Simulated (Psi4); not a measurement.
# SiH2Cl (chlorosilyl radical), step by step

We compute a geometry optimisation (doublet SiH2Cl, UPBEh-3c/def2-mSVP), then a single-point energy (singlet SiH2Cl+, PBEh-3c/def2-mSVP), then a structure relaxation (singlet SiH2Cl+, PBEh-3c/def2-mSVP), then a single-point energy (doublet SiH2Cl, UPBEh-3c/def2-mSVP) of ClH2Si. 

Program for the calculation: Psi4 1.11.

## 1. The structure to begin with

The species is SiH2Cl (4 atoms), meant as a doublet with charge 0. As SMILES, `[SiH2]Cl`. Geometry: relaxed at GFN2-xTB. The run starts from this shape.

Bond lengths: Si1–Cl2 2.022 Å, Si1–H3 1.451 Å, Si1–H4 1.451 Å. Angles: Cl2–Si1–H3 110.3°, Cl2–Si1–H4 110.2°, H3–Si1–H4 114.9°.

## 2. A geometry optimisation at UPBEh-3c/def2-mSVP (density fitting) (run 1)

Contents of calc.dat:

```
memory 1600 MB

molecule {
  0 2
  Si    -0.283580     0.237700     0.131590
  Cl     1.597690    -0.059610     0.811090
  H     -1.065000    -0.978280     0.263310
  H     -0.249110     0.800200    -1.205980
}

set globals {
  reference uks
}

E = optimize("pbeh-3c")
```

Command:

```
$ psi4 -n 1 calc.dat calc.out
```

calc.out:

```text
Psi4 1.11 release

gradient() will perform analytic gradient computation.

   => Loading Basis Set <=

    Name: DEF2-MSVP
    Role: ORBITAL
    Keyword: BASIS

   => PBEH3C: Empirical Dispersion <=

        s6 =       1.000000
        s8 =       0.000000
        a1 =       0.486000
        a2 =       4.500000

         ---------------------------------------------------------
                                   SCF
                              UKS Reference
                        1 Threads,   1525 MiB Core
         ---------------------------------------------------------

  ==> Geometry <==

    Molecular point group: c1
    Full point group: C1

    Geometry (in Angstrom), charge = 0, multiplicity = 2:

       Center              X                  Y                   Z               Mass
    ------------   -----------------  -----------------  -----------------  -----------------
         SI          -1.001102643475     0.170180724397    -0.347068250065    27.976926534650
         CL           0.880167356525    -0.127129275603     0.332431749935    34.968852682000
         H           -1.782522643475    -1.045799275603    -0.215348250065     1.007825032230
         H           -0.966632643475     0.732680724397    -1.684638250065     1.007825032230

  Running in c1 symmetry.

  Rotational constants: A =      4.60223  B =      0.24285  C =      0.23483 [cm^-1]
  Rotational constants: A = 137971.49423  B =   7280.47157  C =   7039.97019 [MHz]
  Nuclear repulsion =   78.978688451799243

  Charge       = 0
  Multiplicity = 2
  Electrons    = 33
  Nalpha       = 17
  Nbeta        = 16

  ==> Algorithm <==

  SCF Algorithm Type is DF.
  DIIS enabled.
  MOM disabled.
  Fractional occupation disabled.
  Guess Type is SAD.
  Energy threshold   = 1.00e-08
  Density threshold  = 1.00e-08
  Integral threshold = 1.00e-12

  ==> Primary Basis <==

  Basis Set: DEF2-MSVP
    Blend: DEF2-MSVP
    Number of shells: 20
    Number of basis functions: 40
    Number of Cartesian functions: 42
    Spherical Harmonics?: true
    Max angular momentum: 2

  ==> DFT Potential <==

   => LibXC <=

    Version 7.1.2

   => Composite Functional: PBEH3C <=

    PBE Hybrid based 3C composite method with a small basis set, gCP and D3(BJ)

    Deriv               =              1
    GGA                 =           TRUE
    Meta                =          FALSE

    Exchange Hybrid     =           TRUE
    MP2 Hybrid          =          FALSE

   => Exchange Functionals <=

    0.5800     XC_GGA_X_PBE

   => Exact (HF) Exchange <=

    0.4200               HF

   => Correlation Functionals <=

    1.0000     XC_GGA_C_PBE

   => LibXC Density Thresholds  <==

    XC_GGA_C_PBE:  1.00E-12
    XC_GGA_X_PBE:  1.00E-15

   => Molecular Quadrature <=

    Radial Scheme          =       TREUTLER
    Pruning Scheme         =           NONE
    Nuclear Scheme         =       TREUTLER

    Blocking Scheme        =         OCTREE
    BS radius alpha        =              1
    Pruning alpha          =              1
    Radial Points          =             75
    Spherical Points       =            302
    Total Points           =          85968
    Total Blocks           =            708
    Max Points             =            256
    Max Functions          =             40
    Weights Tolerance      =       1.00E-15

   => Loading Basis Set <=

    Name: (DEF2-MSVP AUX)
    Role: JKFIT
    Keyword: DF_BASIS_SCF

  ==> Integral Setup <==

  DFHelper Memory: AOs need 0.004 GiB; user supplied 1.033 GiB.
  SCF_SUBTYPE=INCORE selected. In-core MEM_DF algorithm will be used.
  Using in-core AOs.

  ==> MemDFJK: Density-Fitted J/K Matrices <==

    J tasked:                   Yes
    K tasked:                   Yes
    wK tasked:                   No
    Memory [MiB]:              1058
    Algorithm:                 Core
    Schwarz Cutoff:           1E-12
    Mask sparsity (%):       0.6250
    Fitting Condition:        1E-10

   => Auxiliary Basis Set <=

  Basis Set: (DEF2-MSVP AUX)
    Blend: DEF2-UNIVERSAL-JKFIT
    Number of shells: 88
    Number of basis functions: 292
    Number of Cartesian functions: 350
    Spherical Harmonics?: true
    Max angular momentum: 4

  Cached 100.0% of DFT collocation blocks in 0.084 [GiB].

  Minimum eigenvalue in the overlap matrix is 2.6686532445E-02.
  Reciprocal condition number of the overlap matrix is 7.7297489138E-03.
    Using symmetric orthogonalization.

  ==> Pre-Iterations <==

  SCF Guess: Superposition of Atomic Densities via on-the-fly atomic UHF (no occupation information).

   -------------------------
    Irrep   Nso     Nmo
   -------------------------
     A         40      40
   -------------------------
    Total      40      40
   -------------------------

  ==> Iterations <==

                           Total Energy        Delta E     RMS |[F,P]|

[... 1 line left out ...]
   @DF-UKS iter   1:  -750.00739444091073   -2.42449e-01   3.54371e-03 DIIS/ADIIS
[... 2 lines left out ...]
   @DF-UKS iter   4:  -750.01916330169502   -1.16559e-04   9.37209e-05 DIIS
[... 2 lines left out ...]
   @DF-UKS iter   7:  -750.01918221478763   -2.02872e-07   1.36523e-06 DIIS
[... 2 lines left out ...]
   @DF-UKS iter  10:  -750.01918221974177   -1.43245e-11   2.68697e-08 DIIS
[... 10 lines left out ...]
   @Spin Contamination Metric:   1.793716737E-03
[... 2 lines left out ...]
   @S   Expected:                5.000000000E-01
[... 46 lines left out ...]
  @DF-UKS Final Energy:  -750.01918221974370
[... 5 lines left out ...]
    Two-Electron Energy =                 394.4669957794416177
[... 2 lines left out ...]
    VV10 Nonlocal Energy =                  0.0000000000000000
[... 25 lines left out ...]
 Dipole Y            :          0.1959823           -0.1734506            0.0225317
[... 119 lines left out ...]
	                                 ==> Convergence Check <==
[... 8 lines left out ...]
	  Convergence Criteria     1.00e-06 *    3.00e-04 *             o    1.20e-03 *             o~
[... 119 lines left out ...]
   @DF-UKS iter   0:  -749.99630372039633   -7.49996e+02   1.90610e-03
[... 2 lines left out ...]
   @DF-UKS iter   3:  -750.02084954174438   -1.18912e-05   1.96247e-05 DIIS
[... 2 lines left out ...]
   @DF-UKS iter   6:  -750.02085056022986   -3.63427e-08   9.65746e-07 DIIS
[... 2 lines left out ...]
   @DF-UKS iter   9:  -750.02085056297790   -8.98126e-12   1.65112e-08 DIIS
[... 10 lines left out ...]
   @Spin Contamination Metric:   1.688230331E-03
[... 2 lines left out ...]
   @S   Expected:                5.000000000E-01
[... 9 lines left out ...]
  @DF-UKS Final Energy:  -750.02085056297801
[... 5 lines left out ...]
    Two-Electron Energy =                 393.3651606162903249
[... 2 lines left out ...]
    VV10 Nonlocal Energy =                  0.0000000000000000
[... 25 lines left out ...]
 Dipole Y            :          0.2558734           -0.1927041            0.0631693
[... 88 lines left out ...]
	                                 ==> Convergence Check <==
[... 8 lines left out ...]
	  Convergence Criteria     1.00e-06 *    3.00e-04 *             o    1.20e-03 *             o
[... 88 lines left out ...]
   @DF-UKS iter   0:  -750.01591287004453   -7.50016e+02   8.13389e-04
[... 2 lines left out ...]
   @DF-UKS iter   3:  -750.02102218450716   -3.17179e-06   8.61540e-06 DIIS
[... 2 lines left out ...]
   @DF-UKS iter   6:  -750.02102237812596   -4.01906e-09   3.36066e-07 DIIS
[... 2 lines left out ...]
   @DF-UKS iter   9:  -750.02102237852807   -1.81899e-12   6.88564e-09 DIIS
[... 10 lines left out ...]
   @S^2 Expected:                7.500000000E-01
[... 2 lines left out ...]
   @S   Observed:                5.000000000E-01
[... 12 lines left out ...]
    Nuclear Repulsion Energy =             77.5115034172131629
[... 2 lines left out ...]
    DFT Exchange-Correlation Energy =     -28.8705593411209982
[... 2 lines left out ...]
    Total Energy =                       -750.0210223785280732
[... 25 lines left out ...]
 Dipole Z            :          1.9740065           -2.1544112           -0.1804047
[... 89 lines left out ...]
	Measures of convergence in internal coordinates in au.
[... 73 lines left out ...]
    Weights Tolerance      =       1.00E-15
[... 22 lines left out ...]
   @DF-UKS iter   1:  -750.02102493945188   -2.00453e-04   1.13256e-05 DIIS
[... 2 lines left out ...]
   @DF-UKS iter   4:  -750.02102510423572   -8.18773e-10   2.97103e-07 DIIS
[... 2 lines left out ...]
   @DF-UKS iter   7:  -750.02102510442433   -1.59162e-12   3.29532e-09 DIIS
[... 10 lines left out ...]
   @S^2 Expected:                7.500000000E-01
[... 2 lines left out ...]
   @S   Observed:                5.000000000E-01
[... 30 lines left out ...]
    Beta Virtual:

      17A     -0.083634    18A      0.043261    19A      0.111071
      20A      0.122278    21A      0.179427    22A      0.369315
      23A      0.391475    24A      0.428684    25A      0.449841
[... 4 lines of this table left out ...]
      38A      1.140776    39A      1.205940    40A      1.405898

    Final Occupation by Irrep:
              A
    DOCC [    16 ]
    SOCC [     1 ]
    NA   [    17 ]
    NB   [    16 ]

  @DF-UKS Final Energy:  -750.02102510442433

   => Energetics <=

    Nuclear Repulsion Energy =             77.4626502098236358
    One-Electron Energy =               -1191.5771776363533263
    Two-Electron Energy =                 392.9618739602544224
    DFT Exchange-Correlation Energy =     -28.8705192506951001
    Empirical Dispersion Energy =           0.0021476125462126
    VV10 Nonlocal Energy =                  0.0000000000000000
    Total Energy =                       -750.0210251044242113

  UHF NO Occupations:
  HONO-2 :   15  A 1.9999090
  HONO-1 :   16  A 1.9993701
  HONO-0 :   17  A 1.0000000
  LUNO+0 :   18  A 0.0006299
  LUNO+1 :   19  A 0.0000910
  LUNO+2 :   20  A 0.0000571
  LUNO+3 :   21  A 0.0000396

Computation Completed

Properties will be evaluated at   0.000000,   0.000000,   0.000000 [a0]

Properties computed using the SCF density matrix

 Multipole Moments:

 ------------------------------------------------------------------------------------
     Multipole            Electronic (a.u.)      Nuclear  (a.u.)        Total (a.u.)
 ------------------------------------------------------------------------------------

 L = 1.  Multiply by 2.5417464519 to convert [e a0] to [Debye]
 Dipole X            :          2.9311938           -3.4504792           -0.5192854
 Dipole Y            :          0.2905999           -0.2025586            0.0880413
 Dipole Z            :          1.9750972           -2.1562072           -0.1811100
 Magnitude           :                                                    0.5569645

 ------------------------------------------------------------------------------------

	total time  =          1 seconds =       0.02 minutes

         ------------------------------------------------------------
                                   SCF GRAD
         ------------------------------------------------------------

  ==> Geometry <==

    Molecular point group: c1
    Full point group: C1

    Geometry (in Angstrom), charge = 0, multiplicity = 2:

       Center              X                  Y                   Z               Mass
    ------------   -----------------  -----------------  -----------------  -----------------
         SI          -1.025894136788     0.197465781353    -0.329301443606    27.976926534650
         CL           0.900808384357    -0.147473064819     0.320506088120    34.968852682000
         H           -1.794547431332    -1.069230373813    -0.256685105874     1.007825032230
         H           -0.982592151987     0.704562134735    -1.722713916637     1.007825032230

  Nuclear repulsion =   77.462650209823636

   => Molecular Quadrature <=

    Radial Scheme          =       TREUTLER
    Pruning Scheme         =           NONE
    Nuclear Scheme         =       TREUTLER

    Blocking Scheme        =         OCTREE
    BS radius alpha        =              1
    Pruning alpha          =              1
    Radial Points          =             75
    Spherical Points       =            302
    Total Points           =          86039
    Total Blocks           =            705
    Max Points             =            255
    Max Functions          =             39
    Weights Tolerance      =       1.00E-15

  -Total Gradient:
     Atom            X                  Y                   Z
    ------   -----------------  -----------------  -----------------
       1        0.000164818938     0.000029982052     0.000125379636
       2       -0.000168216468     0.000033307104    -0.000051400733
       3       -0.000013491455    -0.000053462960    -0.000009652358
       4        0.000010088541     0.000001199467    -0.000054752234

	total time  =          1 seconds =       0.02 minutes

    			-----------------------------------------

    			 OPTKING 3.0: for geometry optimizations

    			        with contributions from

    			-----------------------------------------

	                            ===> Fragment 1 <==

	 Z (Atomic Numbers)          Masses                          Geom
	      14.000000            27.976927         -1.93865895  0.37315625 -0.62228954
	      17.000000            34.968853          1.70228114 -0.27868370  0.60566873
	       1.000000             1.007825         -3.39120316 -2.02055257 -0.48506455
	       1.000000             1.007825         -1.85683006  1.33142947 -3.25545749

	 - Coordinate -           - BOHR/RAD -       - ANG/DEG -
	 R(1,2)           =         3.897335           2.062381
	 R(1,3)           =         2.803312           1.483449
	 R(1,4)           =         2.803312           1.483449
[... 5 lines of this table left out ...]
	 O(4,1,2,3)       =         0.946092          54.207100

	        --- Internal Coordinate Step in ANG or DEG, aJ/ANG or AJ/DEG ---
	-------------------------------------------------------------------------------
	           Coordinate      Previous         Force          Change          New
	           ----------      --------        ------          ------        ------
	               R(1,2)       2.06238        0.00144        0.00039       2.06277
	               R(1,3)       1.48345       -0.00043       -0.00016       1.48329
	               R(1,4)       1.48345       -0.00042       -0.00016       1.48329
[... 5 lines of this table left out ...]
	           O(4,1,2,3)      54.20710       -0.00000       -0.02278      54.18432
	-------------------------------------------------------------------------------

	                                 ==> Convergence Check <==

	Measures of convergence in internal coordinates in au.

	Criteria marked as inactive (o), active & met (*), and active & unmet ( ).

	----------------------------------------------------------------------------------------------
	   Step    Total Energy     Delta E     Max Force     RMS Force      Max Disp      RMS Disp
	----------------------------------------------------------------------------------------------
	  Convergence Criteria     1.00e-06 *    3.00e-04 *             o    1.20e-03 *             o
	----------------------------------------------------------------------------------------------
	     4    -750.02102510   -2.73e-06      1.75e-04 *    6.40e-05 o    7.38e-04 *    3.87e-04 o  ~
	----------------------------------------------------------------------------------------------

Next Geometry in Ang
	Fragment 1 (Ang)

	   Si  -1.0259118457   0.1973221135  -0.3294753135
	   Cl   0.9011162321  -0.1474421114   0.3206983765
	    H  -1.7946721140  -1.0691113099  -0.2567489661
	    H  -0.9827576082   0.7045557853  -1.7226684749

    Final optimized geometry and variables:
    Molecular point group: c1
    Full point group: C1

    Geometry (in Angstrom), charge = 0, multiplicity = 2:

    SI          -1.025894136788     0.197465781353    -0.329301443606
    CL           0.900808384357    -0.147473064819     0.320506088120
    H           -1.794547431332    -1.069230373813    -0.256685105874
    H           -0.982592151987     0.704562134735    -1.722713916637

    Psi4 run time: 0:00:13.11

[set-up sections that repeat, and orbital energies of the middle runs, are left out above]
```

On the terminal:

```text
Optimizer: Optimization complete!
```

It took 14 s on 1 thread of AMD EPYC 7R43 (Zen 3), shared host; peak memory 0.32 GiB.

Step by step:

| step | energy from the first frame kept (eV) | largest force (eV/Å) |
| --- | --- | --- |
| 0 | 0.0000 | 0.9744 |
| 1 | -0.0454 | 0.3273 |
| 2 | -0.0501 | 0.0509 |
| 3 | -0.0501 | 0.0108 |

After the run. Bond lengths: Si1–Cl2 2.062 Å, Si1–H3 1.483 Å, Si1–H4 1.483 Å. Angles: Cl2–Si1–H3 109.0°, Cl2–Si1–H4 109.0°, H3–Si1–H4 110.7°.

## 3. The singlet cation: the energy at PBEh-3c/def2-mSVP (density fitting) (run 2)

Contents of input.in:

```
memory 1.6 GB

molecule m {
  1 1
  Si    -0.308371     0.264985     0.149357
  Cl     1.618331    -0.079954     0.799164
  H     -1.077025    -1.001711     0.221973
  H     -0.265070     0.772081    -1.244056
  symmetry c1
}


E = energy('pbeh-3c')
```

Command:

```
$ psi4 -n 1 input.in input.out
```

input.out, cut to the lines that bear on the results:

```text
[...]
  Running in c1 symmetry.
[...]
  Nuclear repulsion =   77.462666673189787
[...]
  Multiplicity = 1
[...]
  Nalpha       = 16
  Nbeta        = 16
[...]
    Number of basis functions: 40
[...]
   @DF-RKS iter   1:  -749.65989890344827    4.80833e-02   4.31273e-03 ADIIS/DIIS
[...]
   @DF-RKS iter   7:  -749.68533020038569   -3.54347e-08   8.52536e-07 DIIS
[...]
    Orbital Energies [Eh]
    ---------------------
    Doubly Occupied:
       1A   -102.566638     2A    -67.106420     3A    -10.032826
       4A     -7.718773     5A     -7.713757     6A     -7.711275
       7A     -5.879219     8A     -4.173789     9A     -4.168259
      10A     -4.165441    11A     -1.168755    12A     -0.860610
      13A     -0.696110    14A     -0.695746    15A     -0.636841
      16A     -0.611886
[...]
  @DF-RKS Final Energy:  -749.68533020038569
   => Energetics <=
    Nuclear Repulsion Energy =             77.4626666731897870
    One-Electron Energy =               -1182.4663274792401353
    Two-Electron Energy =                 383.9800213569192238
    DFT Exchange-Correlation Energy =     -28.6638383646896635
    Empirical Dispersion Energy =           0.0021476134351872
    VV10 Nonlocal Energy =                  0.0000000000000000
    Total Energy =                       -749.6853302003856925
[...]
 Multipole Moments:
 ------------------------------------------------------------------------------------
     Multipole            Electronic (a.u.)      Nuclear  (a.u.)        Total (a.u.)
 ------------------------------------------------------------------------------------
 L = 1.  Multiply by 2.5417464519 to convert [e a0] to [Debye]
 Dipole X            :          1.5087507           -3.4504800           -1.9417293
 Dipole Y            :          0.7261584           -0.2025586            0.5235999
 Dipole Z            :          1.7142338           -2.1562073           -0.4419734
 Magnitude           :                                                    2.0590799
[...]
```

Wall time 4.5 s (1 thread of AMD EPYC 7R43 (Zen 3), shared host); peak memory 0.29 GiB.

(Part 1 of 2 ends here.)
